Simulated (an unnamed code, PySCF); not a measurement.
Wanted: the gas-phase enthalpy of formation of C=C[Si](C)(C)C=C [bis(ethenyl)-dimethylsilane] at 298 K. Reaction (SMILES): C=C[Si](C)(C)C=C + 2 C (CH4) + 3 [SiH4] (SiH4) -> 2 C=C (C2H4) [ethene] + 4 C[SiH3] [methylsilane]; bond separation energy.

Geometries: B3LYP-D3(BJ)/def2-TZVP minima from the unnamed code, one conformer each, not searched for the lowest. Valence correlation only, unless marked. UHF or UKS for open shells. No spin-orbit coupling. Non-relativistic. Basis-set limits of correlation are two-point, X^-3; Hartree-Fock from the larger set. [CCSD(T)-MP2]/basis is that difference in the basis named. Thermal terms are rigid-rotor harmonic-oscillator values from B3LYP-D3(BJ) frequencies (unnamed code or PySCF) at 298.15 K and 1 atm. 1 Eh = 627.5095 kcal/mol. PBE is always shown; the other two functionals were drawn at random. The atomisation route leaves out scalar relativity and anharmonic zero-point terms, the atoms' spin-orbit terms, and in the frozen-core level the core correlation. Atomic data: G2/97 table in ASE, which holds older values for B and Si.

Tabulated enthalpies of formation of the partners: C (CH4) -17.8 kcal/mol, ATcT 1.112; C=C (C2H4) 12.6 kcal/mol, ATcT 1.112; C[SiH3] -7.0 kcal/mol, G2/97 table; [SiH4] (SiH4) 8.2 kcal/mol, G2/97 table. G2/97 and CRC values are older and not checked against later work.

```json
[
 {"level": "PBE/def2-TZVPD (unnamed code)", "computed ΔH of the reaction (kcal/mol)": "4.4", "ΔHf by atomisation and measured atoms (kcal/mol)": "-13.6"},
 {"level": "B3LYP-D3(BJ)/def2-TZVPD (unnamed code + dftd3)", "computed ΔH of the reaction (kcal/mol)": "8.1", "ΔHf by atomisation and measured atoms (kcal/mol)": "2.8"},
 {"level": "wB97M-V/def2-TZVPD (unnamed code)", "computed ΔH of the reaction (kcal/mol)": "6.8", "ΔHf by atomisation and measured atoms (kcal/mol)": "3.7"},
 {"level": "RI-MP2/CBS(cc-pV(T+d)Z,cc-pV(Q+d)Z)+[CCSD(T)-MP2]/cc-pV(T+d)Z (unnamed code)", "computed ΔH of the reaction (kcal/mol)": "7.4", "ΔHf by atomisation and measured atoms (kcal/mol)": "5.8"}
]
```

**Question.** Derive ΔHf from the reaction at each level, and compare how far the levels part by the two routes.

**Answer.** 
The partners sum to 8.2 kcal/mol (products minus other reactants), so ΔHf = (8.2 - ΔH):
- PBE/def2-TZVPD: 3.8
- B3LYP-D3(BJ)/def2-TZVPD: 0.1
- wB97M-V/def2-TZVPD: 1.4
- RI-MP2/CBS(cc-pV(T+d)Z,cc-pV(Q+d)Z)+[CCSD(T)-MP2]/cc-pV(T+d)Z: 0.8
All levels span 3.7 kcal/mol by the reaction and 19.4 by atomisation; without PBE they span 1.3 and 3.0. The target has no sound value in the tables used.
